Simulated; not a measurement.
Trial structure: Fluoromethane, multiplicity 3.

```xyz
5

C     -0.0659    -0.0306    -0.0071
F      1.2398    -0.1959    -0.1377
H     -0.3504    -0.1490     1.0511
H     -0.2851     1.0659    -0.2931
H     -0.5384    -0.6904    -0.6132
```
Charge 0, spin multiplicity 3.

Problem. What does the optimisation end at, by CAM-B3LYP/def2-TZVP, unrestricted?

Solution. After 25 energy evaluations the energy has fallen by 111.1 kcal/mol and it ends as a complex of CH2F + H (closest contact F2···H4 2.9 Å), SMILES [CH2]F.[H]. Against the intended bonding: No longer counted as bonds: C1–H4 (1.15 → 3.62 Å). The end point (C1): very flat minimum (lowest mode 8 cm⁻¹; its symmetry is not resolved).

Final geometry:
```xyz
5

C     -0.0615    -0.8108     0.2009
F      0.9878    -0.0808    -0.1805
H     -0.4828    -0.5397     1.1572
H      0.1570     2.7211    -0.5751
H     -0.6005    -1.2899    -0.6025
```

At this level the state lies 106.1 kcal/mol above the end found at multiplicity 1. At the end point <S²> = 2.00. Which piece holds the spin is not read from the run. Distances between the pieces and their soft modes are only loosely converged. Bonds are judged by distance (1.2 times the sum of covalent radii, 1.32 for bridging hydrogen, 1.5 where pieces are held stiffly; atoms across a flat four-ring of two O, N, S or halogen bridges, and doubly bridged s-block atoms, are not joined).
